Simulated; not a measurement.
Input:

Input:
```yaml
crystal:
  periodic: [false, false, false]
  atoms:
    - {symbol: N, position_ang: [-1.03667998, 0.21808101, -0.21962705]}
    - {symbol: C, position_ang: [0.37808200, 0.45320407, -0.18396338]}
    - {symbol: O, position_ang: [0.86383478, -0.57204883, 0.48523770]}
    - {symbol: H, position_ang: [-1.34697465, -0.53304039, -0.83605118]}
    - {symbol: H, position_ang: [-1.42309263, 0.09168818, 0.70895255]}
    - {symbol: H, position_ang: [0.84765684, 0.77195130, -1.11363335]}
basis:
  gaussian:
    orbitals: def2-SVP
hamiltonian:
  xc: {name: PBE0}
magnetization: {spin_polarized: true, initial_magnetization: 2}
```

**Question.** Which total energy does the run end on?

**Answer.** -169.43474 Eh (unrestricted PBE0/def2-SVP), for triplet formamide (⟨S²⟩ = 2.007) at the given geometry; the molecule's ground state is a closed-shell singlet. The basis has 57 functions.
